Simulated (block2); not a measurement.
# [HF2]− (SMILES F[H-]F) at DMRG/STO-3G, part 2 of 2

block2 0.5.4.

## (3) Doublet neutral HF2: a single-point energy at DMRG/STO-3G

make_fcidump.py reads:

```python
from pyscf import ao2mo, cc, dft, gto, mcscf, mp, scf
from pyscf.tools import fcidump

geom = [
    ("F", (-0.973200, 0.344400, -0.491000)),
    ("H", (-0.000000, 0.000000, -0.000000)),
    ("F", (0.973200, -0.344400, 0.491000)),
]
mol = gto.M(
    atom=geom,
    basis="sto-3g",
    charge=0,
    spin=1,
    verbose=3,
)
print("nao = %d" % (mol.nao))
mf = scf.ROHF(mol)
mf.conv_tol = 1e-10
mf.max_cycle = 200
mf.kernel()
if not mf.converged:
    mf = mf.newton().run(mf.mo_coeff, mf.mo_occ)
print("E(HF) = %.10f" % (mf.e_tot))
# MP2, CCSD and CCSD(T) with the same frozen core
ref = scf.UHF(mol).run(mf.make_rdm1(), conv_tol=1e-10)
pt = mp.MP2(ref, frozen=2).run()
mycc = cc.CCSD(ref, frozen=2)
mycc.max_cycle = 150
mycc.kernel()
print(f"E(MP2) = {pt.e_tot:.10f}")
if mycc.converged:
    print("CCSD total energy = %.10f" % (mycc.e_tot))
    print(f"CCSD(T) total energy = {mycc.e_tot + mycc.ccsd_t():.10f}")
# a few density functionals on the same geometry and basis
ks = dft.UKS(mol, xc="lda,vwn5").set(conv_tol=1e-9, verbose=3).run(mf.make_rdm1())
if ks.converged:
    print(f"E(SVWN5) = {ks.e_tot:.8f}")
ks = dft.UKS(mol, xc="b3lyp").set(conv_tol=1e-9, verbose=3).run(mf.make_rdm1())
if ks.converged:
    print(f"E(B3LYP) = {ks.e_tot:.8f}")
ks = dft.UKS(mol, xc="m06l").set(conv_tol=1e-9, verbose=3).run(mf.make_rdm1())
if ks.converged:
    print("E(M06-L) = %.8f" % (ks.e_tot))
ks = dft.UKS(mol, xc="r2scan").set(conv_tol=1e-9, verbose=3).run(mf.make_rdm1())
if ks.converged:
    print(f"E(r2SCAN) = {ks.e_tot:.8f}")
ks = dft.UKS(mol, xc="revpbe").set(conv_tol=1e-9, verbose=3).run(mf.make_rdm1())
if ks.converged:
    print(f"E(revPBE) = {ks.e_tot:.8f}")
# CCSD natural orbitals
occ_no, mo = mcscf.addons.make_natural_orbitals(cc.CCSD(mf.to_uhf(), frozen=2).run())
mf.mo_coeff = mo
# write the integrals of the correlated orbitals
cas = mcscf.CASCI(mf, 9, 15)
h1, ecore = cas.get_h1eff()
fcidump.from_integrals("FCIDUMP", h1, cas.get_h2eff(), 9, 15, nuc=ecore, ms=1)
# FCI check
ci = mcscf.CASCI(mf, 9, (8, 7))
ci.fix_spin_(ss=0.75)
ci.fcisolver.conv_tol = 1e-10
ci.fcisolver.max_cycle = 200
ci.kernel()
print(f"E(FCI) = {ci.e_tot:.10f}")
```

input.conf reads:

```
sym c1
orbitals FCIDUMP
nelec 15
spin 1
irrep 1
schedule
0 25 1E-07 1E-04
2 50 1E-07 1E-04
6 100 1E-07 1E-05
9 100 1E-08 0.0
end
maxiter 15
sweep_tol 1E-06
gaopt default
mem 1g
num_thrds 1
prefix ./tmp
outputlevel 1
onepdm
```

Run with:

```
$ python make_fcidump.py && block2main input.conf
```

The program printed:

```text
$ python make_fcidump.py
nao = 11
converged SCF energy = -196.493879536009
E(HF) = -196.4938795360
converged SCF energy = -196.523745057649  <S^2> = 0.84421487  2S+1 = 2.0920945
E(UMP2) = -196.54278556551  E_corr = -0.0190405078604854
E(SCS-UMP2) = -196.545442154531  E_corr = -0.0216970968814485
E(UCCSD) = -196.5631845350385  E_corr = -0.03943947738936622
E(MP2) = -196.5427855655
CCSD total energy = -196.5631845350
UCCSD(T) correction = -9.91542860014967e-05
CCSD(T) total energy = -196.5632836893

WARN: HOMO -0.104835606878486 >= LUMO -0.104834588296005

WARN: HOMO -0.10558881223039 >= LUMO -0.104610440544273

WARN: HOMO -0.105355213298256 >= LUMO -0.104844051897571

converged SCF energy = -195.909483312883  <S^2> = 0.75016487  2S+1 = 2.0001649
E(SVWN5) = -195.90948331
converged SCF energy = -197.20934511581  <S^2> = 0.76201081  2S+1 = 2.011975
E(B3LYP) = -197.20934512

WARN: HOMO -0.139016557539807 >= LUMO -0.138988467003864

WARN: HOMO -0.124993431599126 >= LUMO -0.124003428274647

WARN: HOMO -0.124561995263879 >= LUMO -0.124437717074802

WARN: HOMO -0.124517080742051 >= LUMO -0.124483838940184

WARN: HOMO -0.124566941566036 >= LUMO -0.124432526232954

WARN: HOMO -0.124862832087634 >= LUMO -0.124135668732617

WARN: HOMO -0.124798701785108 >= LUMO -0.124199390532995

WARN: HOMO -0.124937261655052 >= LUMO -0.124061619214362

WARN: HOMO -0.124670567067027 >= LUMO -0.124323166159367

WARN: HOMO -0.124601752006467 >= LUMO -0.124392829265059

WARN: HOMO -0.124890929588127 >= LUMO -0.124104940541427

WARN: HOMO -0.12470639713673 >= LUMO -0.124288865305352

WARN: HOMO -0.124662229686106 >= LUMO -0.124332798255115

WARN: HOMO -0.124769664484064 >= LUMO -0.124226192575474

WARN: HOMO -0.124910236085244 >= LUMO -0.12408352263358

WARN: HOMO -0.124698021300559 >= LUMO -0.124302380007665

WARN: HOMO -0.124951759650546 >= LUMO -0.124048208528163

WARN: HOMO -0.124678260134492 >= LUMO -0.124318139048976

WARN: HOMO -0.124802299718103 >= LUMO -0.124187084675437

WARN: HOMO -0.124526450055394 >= LUMO -0.12446684119221

WARN: HOMO -0.124640843115496 >= LUMO -0.124349760972782

WARN: HOMO -0.124611877218337 >= LUMO -0.124379431771642

WARN: HOMO -0.124613744683243 >= LUMO -0.124377355292321

WARN: HOMO -0.124600848512697 >= LUMO -0.124389962930778

WARN: HOMO -0.124544990345436 >= LUMO -0.124446993981327

WARN: HOMO -0.124686268979083 >= LUMO -0.124308993084781

WARN: HOMO -0.124633759783269 >= LUMO -0.124355782504256

WARN: HOMO -0.124628750748131 >= LUMO -0.124363977322073

WARN: HOMO -0.124637067797658 >= LUMO -0.124355416115416

WARN: HOMO -0.124642531355509 >= LUMO -0.124350461115444

WARN: HOMO -0.124645993491292 >= LUMO -0.124344536384193

WARN: HOMO -0.124549078146045 >= LUMO -0.124438142417404

WARN: HOMO -0.124772261893533 >= LUMO -0.124216313600167

WARN: HOMO -0.12487347256356 >= LUMO -0.124112671639713

WARN: HOMO -0.12475590144419 >= LUMO -0.124239243344707

WARN: HOMO -0.124867377573003 >= LUMO -0.124123421520278

WARN: HOMO -0.124793131551583 >= LUMO -0.124199194132424

WARN: HOMO -0.124726735699683 >= LUMO -0.124270788986838

WARN: HOMO -0.124942566199909 >= LUMO -0.124047425912007

WARN: HOMO -0.124693345829313 >= LUMO -0.124303307332984

SCF not converged.
SCF energy = -197.234192875504 after 50 cycles  <S^2> = 0.75045937  2S+1 = 2.0004593
converged SCF energy = -197.173167082608  <S^2> = 0.7596288  2S+1 = 2.0096057
E(r2SCAN) = -197.17316708

WARN: HOMO -0.110215285087796 >= LUMO -0.110214228105665

converged SCF energy = -197.187986208825  <S^2> = 0.75014188  2S+1 = 2.0001419
E(revPBE) = -197.18798621
E(UCCSD) = -196.5630804442575  E_corr = -0.06920090824888109
CASCI E = -196.563336751981  E(CI) = -65.0829429565378  S^2 = 0.7500000
E(FCI) = -196.5633367520

$ block2main input.conf

********************************** INPUT START **********************************
sym                                                             c1
orbitals                                                   FCIDUMP
nelec                                                           15
spin                                                             1
irrep                                                            1
maxiter                                                         15
sweep_tol                                                    1E-06
gaopt                                                      default
mem                                                             1g
num_thrds                                                        1
prefix                                                       ./tmp
outputlevel                                                      1
onepdm
schedule                  Sweep   0-   1 : Mmps =    25 Noise =    0.0001 DavTol =     1e-07
                          Sweep   2-   5 : Mmps =    50 Noise =    0.0001 DavTol =     1e-07
                          Sweep   6-   8 : Mmps =   100 Noise =     1e-05 DavTol =     1e-07
                          Sweep   9-  14 : Mmps =   100 Noise =         0 DavTol =     1e-08
********************************** INPUT END   **********************************

SPIN ADAPTED - REAL DOMAIN - DOUBLE PREC
qc mpo type =  QCTypes.Conventional
 UseMainStack = 0 MinDiskUsage = 1 MinMemUsage = 0 IBuf = 0 OBuf = 0
 FPCompression: prec = 1.00e-16 chunk = 1024
 IMain = 0 B / 66.8 MB DMain = 0 B / 343 MB ISeco = 0 B / 28.6 MB DSeco = 0 B / 515 MB
 OpenMP = 1 TBB = 0 BLIS = 0 MKL = GNU 2024.0.2 SeqType = Tasked AlignType = None MKLIntLen = 4
 THREADING = 2 layers : Global | Operator BatchedGEMM
 NUMBER : Global = 1 Operator = 1 Quanta = 0 MKL = 1
 COMPLEX = 1 SINGLE-PREC = 1 KSYMM = 0
using gaopt reorder =  [1 2 3 0 5 4 7 6 8]
read integral finished 2.4736392859999796
integral sym error =            0
MinMPOMemUsage =  False
MPS =  CCRRRRRRR 0 2 < N=15 S=1/2 PG=0 >
GS INIT MPS BOND DIMS =       1     3     8    14    16    15    14    10     4     1
pre-mpo memory usage =  167 MB
build mpo start ...
build mpo finished ... Tread = 0.000 Twrite = 0.000 T = 0.007
simpl mpo start ...
simpl mpo finished ... Tread = 0.000 Twrite = 0.000 T = 0.021
GS MPO BOND DIMS =      14    21    32    47    47    32    21    14     1
build 1pdm mpo 2.5465492179996545
build identity mpo 2.548057556999993
memory usage =  173 MB
para mpo finished 2.5489473909997287
env init finished 2.5773974639996595

Sweep =    0 | Direction =  forward | Bond dimension =   25 | Noise =  1.00e-04 | Dav threshold =  1.00e-07
Time elapsed =      0.234 | E =    -196.5613286761 | DW = 2.19980e-11

Sweep =    1 | Direction = backward | Bond dimension =   25 | Noise =  1.00e-04 | Dav threshold =  1.00e-07
Time elapsed =      0.355 | E =    -196.5633365629 | DE = -2.01e-03 | DW = 1.10850e-09

Sweep =    2 | Direction =  forward | Bond dimension =   50 | Noise =  1.00e-04 | Dav threshold =  1.00e-07
Time elapsed =      0.589 | E =    -196.5633366950 | DE = -1.32e-07 | DW = 1.48091e-14

Sweep =    3 | Direction = backward | Bond dimension =   50 | Noise =  1.00e-04 | Dav threshold =  1.00e-07
Time elapsed =      0.984 | E =    -196.5633366950 | DE = 0.00e+00 | DW = 5.71256e-15

Sweep =    4 | Direction =  forward | Bond dimension =   50 | Noise =  1.00e-04 | Dav threshold =  1.00e-07
Time elapsed =      1.206 | E =    -196.5633366950 | DE = -4.26e-14 | DW = 1.48394e-14

Sweep =    5 | Direction = backward | Bond dimension =   50 | Noise =  1.00e-04 | Dav threshold =  1.00e-07
Time elapsed =      1.397 | E =    -196.5633366950 | DE = -2.84e-14 | DW = 5.71260e-15

Sweep =    6 | Direction =  forward | Bond dimension =  100 | Noise =  1.00e-05 | Dav threshold =  1.00e-07
Time elapsed =      1.598 | E =    -196.5633366950 | DE = -2.84e-14 | DW = 1.97752e-14

Sweep =    7 | Direction = backward | Bond dimension =  100 | Noise =  1.00e-05 | Dav threshold =  1.00e-07
Time elapsed =      1.758 | E =    -196.5633366950 | DE = 4.26e-14 | DW = 1.25946e-14

Sweep =    8 | Direction =  forward | Bond dimension =  100 | Noise =  1.00e-05 | Dav threshold =  1.00e-07
Time elapsed =      1.897 | E =    -196.5633366950 | DE = 0.00e+00 | DW = 1.97979e-14

Sweep =    9 | Direction = backward | Bond dimension =  100 | Noise =  0.00e+00 | Dav threshold =  1.00e-08
Time elapsed =      2.038 | E =    -196.5633367340 | DE = -3.90e-08 | DW = 2.16572e-15

Final canonical form =  CRRRRRRRR 0
DMRG Energy = -196.563336733983988
npdm string = ['(C+D)0']

Build NPDM MPO | Nsites =     9 | Nmaxops =  2 | SymbolFree = T | Cutoff = 0.00e+00
 Site =     0 /     9 .. L =        4 R =        1 M =            0 Tmid = 0.000 T = 0.000
 Site =     1 /     9 .. L =        4 R =       17 M =           17 Tmid = 0.000 T = 0.000
 Site =     2 /     9 .. L =        4 R =       15 M =           15 Tmid = 0.000 T = 0.000
 Site =     3 /     9 .. L =        4 R =       13 M =           13 Tmid = 0.000 T = 0.000
 Site =     4 /     9 .. L =        4 R =       11 M =           11 Tmid = 0.000 T = 0.000
 Site =     5 /     9 .. L =        4 R =        9 M =            9 Tmid = 0.000 T = 0.000
 Site =     6 /     9 .. L =        4 R =        7 M =            7 Tmid = 0.000 T = 0.000
 Site =     7 /     9 .. L =        4 R =        5 M =            5 Tmid = 0.000 T = 0.000
 Site =     8 /     9 .. L =        1 R =        4 M =            4 Tmid = 0.000 T = 0.000
Ttotal =      0.000

Expectation | Direction =  forward | BRA bond dimension =   43 | KET bond dimension =   43
Time elapsed =      0.144
NPDM Sorting | Nsites =     9 | Nmaxops =  2 | DotSite = 2 | SymbolFree = T | Compressed = T | LowMem = F | Mem = 648 B
Ttotal =      0.000

DMRG OCC =   2.000 2.000 2.000 2.000 1.999 1.998 1.937 1.002 0.065
```

Wall time 30 s (1 thread of Intel Xeon at 2.50GHz (Skylake/Cascade Lake), shared host); peak memory 0.18 GiB.

## (4) Outcome

This closing draws on all 2 parts.

Level: DMRG/STO-3G, 2 core orbitals frozen.

```
                                           quantity          value
                   run 1, DMRG/STO-3G: total energy  -196.38660 Eh
 run 1, DMRG/STO-3G: T1 diagnostic of the CCSD step          0.006
                  doublet neutral HF2: total energy  -196.56334 Eh
vertical detachment energy (to the doublet neutral)      -4.809 eV
```

What this shows: The species is unbound against losing an electron at this level, by 4.81 eV (−111 kcal/mol); missing correlation or diffuse functions can give that sign where the real anion is bound. In a minimal basis such a difference can be off by several eV, whatever the method.
